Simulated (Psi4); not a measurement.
# C2HF (fluoroacetylene): B3LYP/def2-TZVP (Cholesky decomposition, cholesky tolerance 1e-05, sweep point 7), part 2 of 2

Psi4 1.11. The steps go on from the part before.

## Step 3: The doublet cation, same level

The input, calc.inp:

```
memory 1.6 GB

molecule molecule1 {
  1 2
  C     -0.361030     0.453110    -0.290220
  C      0.303270    -0.380840     0.243810
  F      1.010600    -1.269010     0.812300
  H     -0.952830     1.196740    -0.765890
  symmetry c1
}

set basis def2-TZVP
set reference uks
set puream true
set scf_type cd
set dft_radial_points 99
set dft_spherical_points 590
set cholesky_tolerance 1e-05
set maxiter 100

e = energy("b3lyp")
```

Started as:

```console
$ psi4 -i calc.inp -o calc.out -n 1
```

calc.out:

```text
Psi4 1.11 release

   => Loading Basis Set <=

    Name: DEF2-TZVP
    Role: ORBITAL
    Keyword: BASIS

         ---------------------------------------------------------
                                   SCF
                              UKS Reference
                        1 Threads,   1525 MiB Core
         ---------------------------------------------------------

  ==> Geometry <==

    Molecular point group: c1
    Full point group: C1

    Geometry (in Angstrom), charge = 1, multiplicity = 2:

       Center              X                  Y                   Z               Mass
    ------------   -----------------  -----------------  -----------------  -----------------
         C           -0.759754931232     0.953853189597    -0.610710993063    12.000000000000
         C           -0.095454931232     0.119903189597    -0.076680993063    12.000000000000
         F            0.611875068768    -0.768266810403     0.491809006937    18.998403162730
         H           -1.351554931232     1.697483189597    -1.086380993063     1.007825032230

  Running in c1 symmetry.

  Rotational constants: A = 69620985.11834  B =      0.32715  C =      0.32715 [cm^-1]
  Rotational constants: A = 2087184625700.81079  B =   9807.69205  C =   9807.69201 [MHz]
  Nuclear repulsion =   55.832094169203366

  Charge       = 1
  Multiplicity = 2
  Electrons    = 21
  Nalpha       = 11
  Nbeta        = 10

  ==> Algorithm <==

  SCF Algorithm Type is CD.
  DIIS enabled.
  MOM disabled.
  Fractional occupation disabled.
  Guess Type is SAD.
  Energy threshold   = 1.00e-06
  Density threshold  = 1.00e-06
  Integral threshold = 1.00e-12

  ==> Primary Basis <==

  Basis Set: DEF2-TZVP
    Blend: DEF2-TZVP
    Number of shells: 37
    Number of basis functions: 99
    Number of Cartesian functions: 114
    Spherical Harmonics?: true
    Max angular momentum: 3

  ==> DFT Potential <==

   => LibXC <=

    Version 7.1.2

   => Composite Functional: B3LYP <=

    B3LYP Hyb-GGA Exchange-Correlation Functional

    Deriv               =              1
    GGA                 =           TRUE
    Meta                =          FALSE

    Exchange Hybrid     =           TRUE
    MP2 Hybrid          =          FALSE

   => Exchange Functionals <=

    0.0800   Slater exchange
    0.7200         Becke 88

   => Exact (HF) Exchange <=

    0.2000               HF

   => Correlation Functionals <=

    0.1900   Vosko, Wilk & Nusair (VWN5_RPA)
    0.8100   Lee, Yang & Parr

   => LibXC Density Thresholds  <==

    XC_HYB_GGA_XC_B3LYP:  1.00E-15

   => Molecular Quadrature <=

    Radial Scheme          =       TREUTLER
    Pruning Scheme         =           NONE
    Nuclear Scheme         =       TREUTLER

    Blocking Scheme        =         OCTREE
    BS radius alpha        =              1
    Pruning alpha          =              1
    Radial Points          =             99
    Spherical Points       =            590
    Total Points           =         224750
    Total Blocks           =           1681
    Max Points             =            256
    Max Functions          =             98
    Weights Tolerance      =       1.00E-15

  ==> Integral Setup <==

  ==> CDJK: Cholesky-decomposed J/K Matrices <==

    J tasked:                     Yes
    K tasked:                     Yes
    wK tasked:                     No
    Integrals threads:              1
    Memory [MiB]:                 606
    Algorithm:                   Core
    Integral Cache:              NONE
    Schwarz Cutoff:             1E-12
    Cholesky tolerance:      1.00E-05
    No. Cholesky vectors:         602

  Cached 100.0% of DFT collocation blocks in 0.525 [GiB].

  Minimum eigenvalue in the overlap matrix is 2.4623880573E-05.
  Reciprocal condition number of the overlap matrix is 4.2704124246E-06.
    Using symmetric orthogonalization.

  ==> Pre-Iterations <==

  SCF Guess: Superposition of Atomic Densities via on-the-fly atomic UHF (no occupation information).

   -------------------------
    Irrep   Nso     Nmo
   -------------------------
     A         99      99
   -------------------------
    Total      99      99
   -------------------------

  ==> Iterations <==

                        Total Energy        Delta E     RMS |[F,P]|

   @UKS iter SAD:  -176.16215007279717   -1.76162e+02   0.00000e+00
   @UKS iter   1:  -176.06027935112982    1.01871e-01   5.65277e-03 DIIS/ADIIS
   @UKS iter   2:  -175.85824976102691    2.02030e-01   8.85376e-03 DIIS/ADIIS
   @UKS iter   3:  -176.20448318419091   -3.46233e-01   1.07496e-03 DIIS/ADIIS
   @UKS iter   4:  -176.20839447853129   -3.91129e-03   3.22737e-04 DIIS/ADIIS
   @UKS iter   5:  -176.20887051512238   -4.76037e-04   1.47402e-04 DIIS/ADIIS
   @UKS iter   6:  -176.20895051556960   -8.00004e-05   4.61357e-05 DIIS
   @UKS iter   7:  -176.20896643338892   -1.59178e-05   1.69905e-05 DIIS
   @UKS iter   8:  -176.20896813817507   -1.70479e-06   2.12743e-06 DIIS
   @UKS iter   9:  -176.20896818138650   -4.32114e-08   8.15885e-07 DIIS
  Energy and wave function converged.

  ==> Post-Iterations <==

   Electrons on quadrature grid:
      Nalpha   =   11.0000000023 ; deviation = 2.299e-09
      Nbeta    =   10.0000000005 ; deviation = 5.220e-10
      Ntotal   =   21.0000000028 ; deviation = 2.821e-09

   @Spin Contamination Metric:   1.942567879E-03
   @S^2 Expected:                7.500000000E-01
   @S^2 Observed:                7.519425679E-01
   @S   Expected:                5.000000000E-01
   @S   Observed:                5.000000000E-01

    Orbital Energies [Eh]
    ---------------------

    Alpha Occupied:

       1A    -25.095319     2A    -10.651564     3A    -10.571021
       4A     -1.624157     5A     -1.160324     6A     -0.955180
       7A     -0.862460     8A     -0.852124     9A     -0.835801
      10A     -0.670347    11A     -0.637374

    Alpha Virtual:

      12A     -0.293886    13A     -0.268108    14A     -0.252722
      15A     -0.155813    16A     -0.088660    17A     -0.044016
      18A     -0.034315    19A     -0.002802    20A      0.053818
      21A      0.062677    22A      0.085530    23A      0.153143
      24A      0.250298    25A      0.250596    26A      0.304809
      27A      0.355262    28A      0.363970    29A      0.447546
      30A      0.519167    31A      0.535853    32A      0.556439
      33A      0.559165    34A      0.568617    35A      0.700702
      36A      0.804899    37A      0.872517    38A      0.887719
      39A      0.929706    40A      1.033821    41A      1.057768
      42A      1.218633    43A      1.226978    44A      1.248772
      45A      1.421573    46A      1.604787    47A      1.604947
      48A      1.691634    49A      1.868216    50A      1.880956
      51A      2.036206    52A      2.135015    53A      2.135136
      54A      2.175590    55A      2.176343    56A      2.217493
      57A      2.227941    58A      2.232221    59A      2.304613
      60A      2.330656    61A      2.352107    62A      2.559846
      63A      2.559987    64A      2.577455    65A      2.585203
      66A      2.585482    67A      2.675946    68A      2.676145
      69A      2.735216    70A      2.754546    71A      2.984941
      72A      3.000571    73A      3.059312    74A      3.281821
      75A      3.281957    76A      3.602348    77A      3.757621
      78A      3.780472    79A      3.910476    80A      4.214945
      81A      4.379181    82A      4.406997    83A      4.783886
      84A      4.975003    85A      6.492172    86A      6.492173
      87A      6.657085    88A      6.657110    89A      7.203397
      90A      7.215052    91A      7.329547    92A      7.933156
      93A      7.933181    94A      8.489894    95A      8.501658
      96A      8.656595    97A     21.871032    98A     22.762240
      99A     56.782295

    Beta Occupied:

       1A    -25.090760     2A    -10.645800     3A    -10.562211
       4A     -1.615092     5A     -1.120659     6A     -0.947931
       7A     -0.852953     8A     -0.831781     9A     -0.817386
      10A     -0.626739

    Beta Virtual:

      11A     -0.530304    12A     -0.260591    13A     -0.239356
      14A     -0.235961    15A     -0.148868    16A     -0.083165
      17A     -0.032769    18A     -0.028322    19A      0.001019
      20A      0.064414    21A      0.068904    22A      0.088402
      23A      0.157773    24A      0.273184    25A      0.275366
      26A      0.306715    27A      0.365161    28A      0.365928
      29A      0.451707    30A      0.538104    31A      0.539233
      32A      0.573519    33A      0.573749    34A      0.578594
      35A      0.707923    36A      0.813849    37A      0.889234
      38A      0.891152    39A      0.940542    40A      1.063804
      41A      1.075264    42A      1.227967    43A      1.253944
      44A      1.260817    45A      1.429808    46A      1.614670
      47A      1.615098    48A      1.697726    49A      1.880257
      50A      1.880888    51A      2.046224    52A      2.166028
      53A      2.166801    54A      2.203754    55A      2.205831
      56A      2.233316    57A      2.234664    58A      2.239893
      59A      2.309324    60A      2.354543    61A      2.359285
      62A      2.584643    63A      2.589918    64A      2.590803
      65A      2.611271    66A      2.614106    67A      2.711442
      68A      2.715659    69A      2.757503    70A      2.761228
      71A      3.003713    72A      3.006350    73A      3.066639
      74A      3.305623    75A      3.308153    76A      3.608545
      77A      3.784417    78A      3.787307    79A      3.922263
      80A      4.230660    81A      4.412151    82A      4.420159
      83A      4.791338    84A      4.985624    85A      6.502365
      86A      6.502370    87A      6.664049    88A      6.664200
      89A      7.215441    90A      7.216396    91A      7.334831
      92A      7.948659    93A      7.948931    94A      8.503318
      95A      8.504690    96A      8.661850    97A     21.881223
      98A     22.769571    99A     56.786784

    Final Occupation by Irrep:
              A
    DOCC [    10 ]
    SOCC [     1 ]
    NA   [    11 ]
    NB   [    10 ]

  @UKS Final Energy:  -176.20896818138650

   => Energetics <=

    Nuclear Repulsion Energy =             55.8320941692033657
    One-Electron Energy =                -344.6916923525715220
    Two-Electron Energy =                 129.8531248532138704
    DFT Exchange-Correlation Energy =     -17.2024948512321778
    Empirical Dispersion Energy =           0.0000000000000000
    VV10 Nonlocal Energy =                  0.0000000000000000
    Total Energy =                       -176.2089681813864956

  UHF NO Occupations:
  HONO-2 :    9  A 1.9997857
  HONO-1 :   10  A 1.9995482
  HONO-0 :   11  A 1.0000000
  LUNO+0 :   12  A 0.0004518
  LUNO+1 :   13  A 0.0002143
  LUNO+2 :   14  A 0.0001948
  LUNO+3 :   15  A 0.0000772

Computation Completed

Properties will be evaluated at   0.000000,   0.000000,   0.000000 [a0]

Properties computed using the SCF density matrix

 Multipole Moments:

 ------------------------------------------------------------------------------------
     Multipole            Electronic (a.u.)      Nuclear  (a.u.)        Total (a.u.)
 ------------------------------------------------------------------------------------

 L = 1.  Multiply by 2.5417464519 to convert [e a0] to [Debye]
 Dipole X            :          1.0168890           -1.8442565           -0.8273675
 Dipole Y            :         -1.2769847            2.3160865            1.0391017
 Dipole Z            :          0.8173508           -1.4823992           -0.6650484
 Magnitude           :                                                    1.4854490

 ------------------------------------------------------------------------------------

	total time  =         17 seconds =       0.28 minutes

    Psi4 run time: 0:00:17.16
```

Run time: 19 s. Hardware: 1 thread of AMD EPYC 7R43 (Zen 3), shared host; peak memory 0.78 GiB.

## Step 4: Outcome

This closing draws on all 2 parts.

At B3LYP/def2-TZVP (Cholesky decomposition, cholesky tolerance 1e-05, sweep point 7):

```
                                          quantity          value
                        singlet C2HF: total energy  -176.62170 Eh
                       singlet C2HF: dipole moment         0.56 D
                         singlet C2HF: HOMO energy       -8.06 eV
                         singlet C2HF: LUMO energy        0.89 eV
                       singlet C2HF: HOMO–LUMO gap        8.96 eV
                      doublet cation: total energy  -176.20897 Eh
doublet cation: HOMO energy (highest over α and β)      -17.05 eV
 doublet cation: LUMO energy (lowest over α and β)      -14.43 eV
                              doublet cation: ⟨S²⟩          0.752
vertical ionisation energy (to the doublet cation)      11.231 eV
```

Removing an electron at fixed nuclei costs 11.23 eV (1084 kJ/mol). −ε(HOMO) before ionisation, 8.06 eV, is 3.17 eV below this ionisation energy.
